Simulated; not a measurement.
Debugging a search for lower mean-field states of CH₄MgO, SMILES C[O][MgH] (unnamed code's Python interface).

`ch4mgo.xyz`
```text
7

C    -0.59010    0.75960   -0.01300
O    -0.78440   -0.40260    0.66200
Mg    0.82580   -1.44560    0.17570
H    -0.50370    0.61460   -1.11790
H     0.28980    1.30790    0.29230
H    -1.51380    1.46980    0.18150
H     2.33770   -2.37170   -0.22650
```

`states.py`:
```python
"""Does a wider search find a lower mean-field state of CH4MgO?"""

import dft
import numpy as np


def main() -> None:
    ch4mgo = dft.Crystal.molecule_from_extxyz("ch4mgo.xyz")
    symbols = [site.symbol for site in ch4mgo.cartesian_sites]

    start = np.array([site.position_ang for site in ch4mgo.cartesian_sites])
    for factor in [1.0, 1.5]:
        xyz = (start - start.mean(axis=0)) * factor
        scaled = dft.Crystal.molecule()
        for symbol, place in zip(symbols, xyz):
            scaled = scaled.atom(symbol, place.tolist())
        calc = scaled.calculation().functional("hf").spin("collinear")
        for search in ("off", "standard"):
            try:
                rep = calc.scf(lower_state_search=search).run(threads=1).report
            except dft.DftError as error:
                print(f"x{factor} search {search}: {type(error).__name__}")
                continue
            state = rep["mean_field"]["state"]
            print(f"all distances x{factor}, search {search:8s} E = {rep['free_energy_ev']:.5f} eV  <S^2> = {abs(state['spin_squared']):.3f}  other states met: {len(rep['mean_field']['others'])}")


if __name__ == "__main__":
    main()
```

```console
$ python states.py
x1.0 search off: RefusalError
x1.0 search standard: RefusalError
x1.5 search off: RefusalError
x1.5 search standard: RefusalError
```

Why does it end like this?

The fault: no basis is stated. Mended:

```diff
--- before
+++ after
@@ -16,3 +16,3 @@
             scaled = scaled.atom(symbol, place.tolist())
-        calc = scaled.calculation().functional("hf").spin("collinear")
+        calc = scaled.calculation().basis(gaussian="def2-SVP").functional("hf").spin("collinear")
         for search in ("off", "standard"):
```

The mended script runs so:

```console
$ python states.py
all distances x1.0, search off      E = -8557.56591 eV  <S^2> = 0.000  other states met: 0
all distances x1.0, search standard E = -8557.56591 eV  <S^2> = 0.000  other states met: 0
all distances x1.5, search off      E = -8541.46336 eV  <S^2> = 0.000  other states met: 0
all distances x1.5, search standard E = -8544.38021 eV  <S^2> = 2.489  other states met: 11
```

Reading the output:
- Total energies depend on the basis set; only differences at equal settings carry meaning.
- The count of other states can hold repeated and symmetry-equivalent ends of the search; scaling all distances is a test, and for more than two atoms no physical path.
- The structure is a rough, unrelaxed start.
- The expectation value of S² is noticeably off S(S+1) in at least one run, so that state is spin-contaminated.
- Timing: 11 s on 1 thread of Arm Neoverse V1, on a shared host, peak memory 0.21 GiB.
